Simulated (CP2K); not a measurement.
# C3H5F (allyl fluoride): HF/def2-SVP

Aim: the vertical ionisation energy of C3H5F (allyl fluoride) at HF/def2-SVP, from 2 runs. 

The calculation is run with CP2K 2026.2.

1 further run of the same task is left out (set aside as unsound or not needed).

## 1. The molecule

The species is C3H5F (9 atoms), meant as a singlet with charge 0. SMILES: `C=CCF`. Geometry: relaxed at PBE0-D4/def2-TZVP. This is one conformer, not always the lowest.

Bond lengths: C1–C2 1.324 Å, C2–C3 1.486 Å, C3–F4 1.387 Å, C1–H5 1.084 Å, C1–H6 1.086 Å, C2–H7 1.087 Å, C3–H8 1.096 Å, C3–H9 1.094 Å. Some angles: C1–C2–C3 123.6°, C2–C3–F4 110.3°, C1–C2–H7 120.6°, C3–C2–H7 115.9°, C2–C1–H5 121.7°, C2–C1–H6 121.3°, C2–C3–H8 111.1°, C2–C3–H9 111.2°, F4–C3–H8 106.9°, F4–C3–H9 108.2°.

## 2. A single-point energy at HF/def2-SVP

Contents of molecule.xyz:

```xyz
9

C     -0.578000     1.122500    -0.608000
C      0.352500     0.215400    -0.353400
C      0.200500    -0.852800     0.668500
F      0.430500    -2.098200     0.102300
H     -0.422500     1.909200    -1.336700
H     -1.531700     1.114000    -0.089100
H      1.299800     0.230700    -0.886500
H      0.929800    -0.730800     1.477200
H     -0.806800    -0.852300     1.094700
```

Contents of molecule.inp:

```
&GLOBAL
  PROJECT_NAME molecule
  RUN_TYPE ENERGY
  PRINT_LEVEL MEDIUM
&END

&FORCE_EVAL
  METHOD QUICKSTEP
  &DFT
    BASIS_SET_FILE_NAME ./def2_svp.basis
    POTENTIAL_FILE_NAME POTENTIAL
    CHARGE 0
    MULTIPLICITY 1
    ! Quickstep
    &QS
      METHOD GAPW
      EPS_DEFAULT 1.0E-10
    &END
    &MGRID
      CUTOFF 280
      REL_CUTOFF 50
      NGRIDS 4
    &END
    ! cluster boundary conditions
    &POISSON
      PERIODIC NONE
      POISSON_SOLVER MULTIPOLE
    &END
    &SCF
      SCF_GUESS ATOMIC
      EPS_SCF 1.0E-07
      MAX_SCF 80
      ADDED_MOS 10
      &DIAGONALIZATION
        ALGORITHM STANDARD
      &END
      &MIXING
        METHOD DIRECT_P_MIXING
        ALPHA 0.4
      &END
    &END
    ! functional
    &XC
      &XC_FUNCTIONAL NONE
      &END
      &HF
        FRACTION 1
        &SCREENING
          EPS_SCHWARZ 1.0E-10
          SCREEN_ON_INITIAL_P F
        &END
        &INTERACTION_POTENTIAL
          POTENTIAL_TYPE COULOMB
        &END
        &MEMORY
          MAX_MEMORY 1050
        &END
      &END
    &END
    &PRINT
      &MOMENTS
        PERIODIC F
        REFERENCE COM
        MAX_MOMENT 1
      &END
      &MO ON
        ENERGIES T
        OCCUPATION_NUMBERS T
        NDIGITS 6
        &EACH
          QS_SCF 0
        &END
        ADD_LAST NUMERIC
      &END
      &LOWDIN ON
      &END
      &HIRSHFELD OFF
      &END
    &END
  &END
  ! structure
  &SUBSYS
    &CELL
      ABC [angstrom] 9.8 11 9.8
      PERIODIC NONE
    &END
    &TOPOLOGY
      COORD_FILE_NAME molecule.xyz
      COORD_FILE_FORMAT XYZ
      &CENTER_COORDINATES
      &END
    &END
    &KIND C
      BASIS_SET def2-SVP
      POTENTIAL ALL
      LEBEDEV_GRID 194
      RADIAL_GRID 100
    &END
    &KIND F
      BASIS_SET def2-SVP
      POTENTIAL ALL
      LEBEDEV_GRID 194
      RADIAL_GRID 100
    &END
    &KIND H
      BASIS_SET def2-SVP
      POTENTIAL ALL
      LEBEDEV_GRID 194
      RADIAL_GRID 100
    &END
  &END
&END
```

Command:

```
$ OMP_NUM_THREADS=1 cp2k.psmp -i molecule.inp > molecule.out 2>&1
```

The log of the run (excerpt; [...] marks lines left out):

```text
CP2K| version string:                                       CP2K version 2026.2
[...]
 GLOBAL| Method name                                                        CP2K
[...]
 GLOBAL| Run type                                                         ENERGY
[...]
 DFT| Spin restricted Kohn-Sham (RKS) calculation                            RKS
 DFT| Multiplicity                                                             1
[...]
 DFT| Charge                                                                   0
[...]
 QS| Method:                                                                GAPW
[...]
 QS| Density cutoff [a.u.]:                                                140.0
[...]
 QS| Relative density cutoff [a.u.]:                                        25.0
[...]
                             - Atoms:                                          9
[...]
                             - Spherical basis functions:                     81
[...]
 Number of electrons:                                                         32
[...]
     1 P_Mix/Diag. 0.40E+00    7.2     0.43654713      -216.9051676418 -2.17E+02
[...]
    16 DIIS/Diag.  0.18E-06    1.2     0.00000008      -215.7546063092 -5.40E-13
  *** SCF run converged in    16 steps ***
[...]
  Overlap energy of the core charge distribution:               0.00001032630111
  Self energy of the core charge distribution:               -198.95399933629878
  Core Hamiltonian energy:                                    -24.17498195229063
  Hartree energy:                                              58.38568928018578
  Exchange-correlation energy:                                  0.00000000000000
  Hartree-Fock Exchange energy:                               -27.37658413251106
[...]
                     Mulliken Population Analysis
 #  Atom  Element  Kind  Atomic population                           Net charge
       1     C        1          6.067302                             -0.067302
       2     C        1          6.204209                             -0.204209
       3     C        1          5.561154                              0.438846
       4     F        2          9.403961                             -0.403961
       5     H        3          0.935572                              0.064428
       6     H        3          0.946071                              0.053929
       7     H        3          0.938502                              0.061498
       8     H        3          0.967670                              0.032330
       9     H        3          0.975559                              0.024441
 # Total charge                             32.000000                  0.000000
[...]
  Dipole moment [Debye]
    X= -0.3336106E+00 Y=  0.2011673E+01 Z=  0.7582079E+00  Total=      2.1755465
 ENERGY| Total FORCE_EVAL ( QS ) energy [hartree]           -215.754606309220804
[...]
```

Wall time 33 s (1 thread of AMD EPYC (Zen 3), shared host); peak memory 0.59 GiB.

## 3. The doublet cation, same level

Contents of mol.inp:

```
&GLOBAL
  PROJECT_NAME mol
  RUN_TYPE ENERGY
  PRINT_LEVEL MEDIUM
&END GLOBAL

&FORCE_EVAL
  METHOD QUICKSTEP
  &DFT
    BASIS_SET_FILE_NAME ./def2_svp.basis
    POTENTIAL_FILE_NAME POTENTIAL
    CHARGE 1
    MULTIPLICITY 2
    LSD T
    &QS
      METHOD GAPW
      EPS_DEFAULT 1.0E-10
    &END QS
    &MGRID
      CUTOFF 280
      REL_CUTOFF 50
      NGRIDS 4
    &END MGRID
    &POISSON
      PERIODIC NONE
      POISSON_SOLVER MULTIPOLE
    &END POISSON
    &SCF
      SCF_GUESS ATOMIC
      EPS_SCF 1.0E-06
      MAX_SCF 40
      &OT
        MINIMIZER DIIS
        PRECONDITIONER FULL_ALL
      &END OT
      &OUTER_SCF
        EPS_SCF 1.0E-06
        MAX_SCF 5
      &END OUTER_SCF
    &END SCF
    &XC
      &XC_FUNCTIONAL NONE
      &END XC_FUNCTIONAL
      &HF
        FRACTION 1
        &SCREENING
          EPS_SCHWARZ 1.0E-10
        &END SCREENING
        &MEMORY
          MAX_MEMORY 1050
        &END MEMORY
      &END HF
    &END XC
    &PRINT
      &MOMENTS
        PERIODIC F
        REFERENCE COM
        MAX_MOMENT 1
      &END MOMENTS
      &MO_CUBES
        NLUMO 1
        NHOMO -1
        WRITE_CUBE F
      &END MO_CUBES
      &LOWDIN ON
      &END LOWDIN
      &HIRSHFELD OFF
      &END HIRSHFELD
      &MO_MOLDEN ON
        NDIGITS 8
        NLUMO 1
      &END MO_MOLDEN
    &END PRINT
  &END DFT
  &SUBSYS
    &CELL
      ABC 9.8 11 9.8
      PERIODIC NONE
    &END CELL
    &COORD
      C      4.437950     6.717000     4.221750
      C      5.368450     5.809900     4.476350
      C      5.216450     4.741700     5.498250
      F      5.446450     3.496300     4.932050
      H      4.593450     7.503700     3.493050
      H      3.484250     6.708500     4.740650
      H      6.315750     5.825200     3.943250
      H      5.945750     4.863700     6.306950
      H      4.209150     4.742200     5.924450
    &END COORD
    &KIND C
      BASIS_SET def2-SVP
      POTENTIAL ALL
      LEBEDEV_GRID 194
      RADIAL_GRID 100
    &END KIND
    &KIND F
      BASIS_SET def2-SVP
      POTENTIAL ALL
      LEBEDEV_GRID 194
      RADIAL_GRID 100
    &END KIND
    &KIND H
      BASIS_SET def2-SVP
      POTENTIAL ALL
      LEBEDEV_GRID 194
      RADIAL_GRID 100
    &END KIND
  &END SUBSYS
&END FORCE_EVAL
```

Command:

```
$ OMP_NUM_THREADS=1 cp2k.psmp -i mol.inp > mol.out 2>&1
```

The log of the run (excerpt; [...] marks lines left out):

```text
CP2K| version string:                                       CP2K version 2026.2
[...]
 GLOBAL| Method name                                                        CP2K
[...]
 GLOBAL| Run type                                                         ENERGY
[...]
 DFT| Spin unrestricted (spin-polarized) Kohn-Sham calculation               UKS
 DFT| Multiplicity                                                             2
[...]
 DFT| Charge                                                                   1
[...]
 QS| Method:                                                                GAPW
[...]
 QS| Density cutoff [a.u.]:                                                140.0
[...]
 QS| Relative density cutoff [a.u.]:                                        25.0
[...]
                             - Atoms:                                          9
[...]
                             - Spherical basis functions:                     81
[...]
 Number of electrons:                                                         16
[...]
     1 OT DIIS     0.15E+00    8.0     0.20383157      -200.1124494868 -2.00E+02
[...]
     9 OT DIIS     0.15E+00    2.4     0.00000059      -215.4168605750 -3.24E-09
  *** SCF run converged in     9 steps ***
[...]
  Overlap energy of the core charge distribution:               0.00001032630111
  Self energy of the core charge distribution:               -198.95399933629878
  Core Hamiltonian energy:                                    -24.41521181065114
  Hartree energy:                                              58.71726414164338
  Exchange-correlation energy:                                  0.00000000000000
  Hartree-Fock Exchange energy:                               -27.13894334508153
[...]
  Dipole moment [Debye]
    X= -0.1277446E+01 Y=  0.6863609E+01 Z= -0.7165122E+00  Total=      7.0181466
[...]
 HOMO - LUMO gap [eV] :   12.116513
 ENERGY| Total FORCE_EVAL ( QS ) energy [hartree]           -215.416860575032103
[...]
```

It took 2.2 min on 1 thread of AMD EPYC (Zen 3), shared host; peak memory 0.62 GiB.

## 4. Outcome

Level: HF/def2-SVP.

| quantity | value |
| --- | --- |
| singlet C3H5F: total energy | -215.75461 Eh |
| singlet C3H5F: dipole moment | 2.18 D |
| singlet C3H5F: HOMO energy | -10.55 eV |
| singlet C3H5F: LUMO energy | 4.11 eV |
| singlet C3H5F: HOMO–LUMO gap | 14.66 eV |
| doublet cation: total energy | -215.41686 Eh |
| doublet cation: HOMO energy (highest over α and β) | -19.63 eV |
| doublet cation: LUMO energy (lowest over α and β) | -7.93 eV |
| doublet cation: ⟨S²⟩ | 0.755 |
| vertical ionisation energy (to the doublet cation) | 9.191 eV |

The vertical ionisation energy comes to 9.19 eV (887 kJ/mol). The negative HOMO energy of the first species, 10.55 eV, lies 1.36 eV above that difference.
